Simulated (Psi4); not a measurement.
# r2SCAN/6-311+G(d,p) run of HSClO2 (SMILES O=[SH](=O)Cl)

What is the vertical electron affinity of HSClO2 at r2SCAN/6-311+G**? 

Program for the calculation: Psi4 1.11.

1 further run of the same task is left out (set aside as unsound or not needed).

## (1) The structure to begin with

HSClO2: 5 atoms, total charge 0, spin state singlet. SMILES: `O=[SH](=O)Cl`. The shape is that of a GFN2-xTB optimisation.

Bond lengths: O1–S2 1.420 Å, S2–O3 1.420 Å, S2–Cl4 2.041 Å, S2–H5 1.399 Å. Angles: O1–S2–O3 121.1°, O1–S2–Cl4 109.2°, O3–S2–Cl4 109.1°, O1–S2–H5 107.8°, O3–S2–H5 107.8°, Cl4–S2–H5 99.9°.

## (2) Energy and gradient at r2SCAN/6-311+G(d,p)

Input file calc.inp:

```
memory 1.6 GB

molecule {
  0 1
  O      0.28056764    -2.00380889     2.01601652
  S      0.29120680    -0.19673939     0.03214424
  O      1.66405503    -0.63273700    -2.23225788
  Cl    -3.34523098     0.72782802    -0.85716087
  H      1.10940152     2.10545726     1.04127689
  units au
  symmetry c1
  no_reorient
  no_com
}

set {
  basis 6-311+G**
  reference rks
  puream true
  e_convergence 1e-09
  d_convergence 1e-08
  scf_type pk
  dft_radial_points 99
  dft_spherical_points 590
}

energy_value, wavefunction = gradient("r2scan", return_wfn=True)
print_variables()
```

Started as:

```console
$ psi4 -i calc.inp -o calc.out -n 1
```

calc.out:

```text
[...]
  Running in c1 symmetry.
[...]
  Nuclear repulsion =  243.413550064787557
[...]
  Multiplicity = 1
[...]
  Nalpha       = 25
  Nbeta        = 25
[...]
    Number of basis functions: 110
[...]
   @RKS iter   1: -1008.96930679731713    6.94735e-01   8.98892e-03 DIIS/ADIIS
[...]
   @RKS iter  12: -1009.30191156355818   -1.90994e-11   9.42701e-09 DIIS
[...]
    Orbital Energies [Eh]
    ---------------------
    Doubly Occupied:
       1A   -101.260421     2A    -88.790557     3A    -19.001110
       4A    -19.000990     5A     -9.419957     6A     -8.088253
       7A     -7.167385     8A     -7.156709     9A     -7.156172
      10A     -6.033865    11A     -6.031656    12A     -6.030653
      13A     -1.148587    14A     -1.042902    15A     -0.859704
      16A     -0.671120    17A     -0.549709    18A     -0.506393
      19A     -0.474141    20A     -0.371938    21A     -0.371652
      22A     -0.346378    23A     -0.344256    24A     -0.338202
      25A     -0.313347
[...]
  @RKS Final Energy: -1009.30191156355818
   => Energetics <=
    Nuclear Repulsion Energy =            243.4135500647875574
    One-Electron Energy =               -1874.9711736941255822
    Two-Electron Energy =                 693.7385846399838556
    DFT Exchange-Correlation Energy =     -71.4828725742041229
    Empirical Dispersion Energy =           0.0000000000000000
    VV10 Nonlocal Energy =                  0.0000000000000000
    Total Energy =                      -1009.3019115635581784
[...]
 Multipole Moments:
 ------------------------------------------------------------------------------------
     Multipole            Electronic (a.u.)      Nuclear  (a.u.)        Total (a.u.)
 ------------------------------------------------------------------------------------
 L = 1.  Multiply by 2.5417464519 to convert [e a0] to [Debye]
 Dipole X            :         35.4739711          -35.5432350           -0.0692639
 Dipole Y            :         10.7281027           -9.7616638            0.9664389
 Dipole Z            :         15.0362927          -14.7460809            0.2902117
 Magnitude           :                                                    1.0114467
[...]
  -Total Gradient:
     Atom            X                  Y                   Z
    ------   -----------------  -----------------  -----------------
       1        0.006303057270     0.021321739797    -0.028015132064
       2       -0.013447713846    -0.026928369237    -0.012813329228
       3       -0.013618005092     0.001648575710     0.032894434648
       4        0.011764315333    -0.004529464182     0.002290525319
       5        0.008481097210     0.008021261193     0.005320251895
[...]
```

Wall time 22 s (1 thread of AMD EPYC 9R45 (Zen 5), shared host); peak memory 0.53 GiB.

## (3) The doublet anion: a single-point energy at U-r2SCAN/6-311+G(d,p)

Input file run.py:

```python
import psi4

psi4.set_memory(1600000000)
psi4.set_num_threads(1)
psi4.core.set_output_file('psi4.out', False)

m = psi4.geometry("""
-1 2
O      0.148470    -1.060370     1.066830
S      0.154100    -0.104110     0.017010
O      0.880580    -0.334830    -1.181260
Cl    -1.770220     0.385150    -0.453590
H      0.587070     1.114160     0.551020
symmetry c1
no_reorient
no_com
""")

options = {'basis': '6-311+G**', 'reference': 'uks', 'puream': True, 'e_convergence': 1e-09, 'd_convergence': 1e-08, 'scf_type': 'pk', 'dft_radial_points': 99, 'dft_spherical_points': 590, 'maxiter': 200}
psi4.set_options(options)

energy_value, wavefunction = psi4.energy("r2scan", return_wfn=True)
psi4.oeprop(wavefunction, "MAYER_INDICES", "LOWDIN_CHARGES", "MULLIKEN_CHARGES", title="R2SCAN")
print(f'total energy {energy_value:.8f} hartree = {energy_value * 27.211386:.5f} eV')
```

Started as:

```console
$ python run.py
```

psi4.out, shortened:

```text
[...]
  Running in c1 symmetry.
[...]
  Nuclear repulsion =  243.413549884226541
[...]
  Multiplicity = 2
[...]
  Nalpha       = 26
  Nbeta        = 25
[...]
    Number of basis functions: 110
[...]
   @UKS iter   1: -1008.91387249619697    7.50170e-01   9.52963e-03 DIIS/ADIIS
[...]
   @UKS iter  16: -1009.31303680063672   -5.22959e-12   5.36377e-09 DIIS
[...]
   @S^2 Observed:                7.536959751E-01
[...]
  @UKS Final Energy: -1009.31303680063672
   => Energetics <=
    Nuclear Repulsion Energy =            243.4135498842265406
    One-Electron Energy =               -1886.6113879301442466
    Two-Electron Energy =                 705.6631706249336276
    DFT Exchange-Correlation Energy =     -71.7783693796526023
    Empirical Dispersion Energy =           0.0000000000000000
    VV10 Nonlocal Energy =                  0.0000000000000000
    Total Energy =                      -1009.3130368006367235
[...]
 Multipole Moments:
 ------------------------------------------------------------------------------------
     Multipole            Electronic (a.u.)      Nuclear  (a.u.)        Total (a.u.)
 ------------------------------------------------------------------------------------
 L = 1.  Multiply by 2.5417464519 to convert [e a0] to [Debye]
 Dipole X            :         36.1683373          -35.5432351            0.6251023
 Dipole Y            :          9.7940032           -9.7616638            0.0323394
 Dipole Z            :         14.9615913          -14.7460810            0.2155104
 Magnitude           :                                                    0.6619995
[...]
  Mulliken Charges: (a.u.)
   Center  Symbol    Alpha    Beta     Spin     Total
       1     O     4.17434  4.16615  0.00819 -0.34049
       2     S     8.05506  7.71951  0.33554  0.22543
       3     O     4.17421  4.16641  0.00780 -0.34061
       4    CL     8.88015  8.49912  0.38103 -0.37927
       5     H     0.71624  0.44881  0.26744 -0.16505
   Total alpha = 26.00000, Total beta = 25.00000, Total charge = -1.00000
  Lowdin Charges: (a.u.)
   Center  Symbol    Alpha    Beta     Spin     Total
       1     O     4.37518  4.32904  0.04614 -0.70423
[...]
```

The script printed:

```text
total energy -1009.31303680 hartree = -27464.80664 eV
```

Run time: 37 s. Hardware: 1 thread of AMD EPYC 9R45 (Zen 5), shared host; peak memory 0.53 GiB.

## (4) Summary of results

Level: r2SCAN/6-311+G**.

| quantity | value |
| --- | --- |
| singlet HSClO2: total energy | -1009.30191 Eh |
| singlet HSClO2: dipole moment | 2.57 D |
| singlet HSClO2: HOMO energy | -8.53 eV |
| singlet HSClO2: LUMO energy | -3.10 eV |
| singlet HSClO2: HOMO–LUMO gap | 5.42 eV |
| singlet HSClO2: largest force on an atom | 1.839 eV/Å |
| doublet anion: total energy | -1009.31304 Eh |
| doublet anion: HOMO energy (highest over α and β) | 2.24 eV |
| doublet anion: LUMO energy (lowest over α and β) | 3.39 eV |
| doublet anion: ⟨S²⟩ | 0.754 |
| vertical electron affinity (to the doublet anion) | 0.303 eV |

At fixed nuclei the extra electron is bound by 0.30 eV (29.2 kJ/mol). The largest force (singlet HSClO2) is 1.84 eV/Å: the shape isn't a stationary point for this species at this level. Mulliken charges (doublet anion) run from -0.38 on Cl4 to +0.23 on S2; in a basis this large or diffuse they mean little. The HOMO (doublet anion) lies at positive energy, 2.24 eV, as semi-local functionals often give for anions; only total energies tell whether the electron is bound.
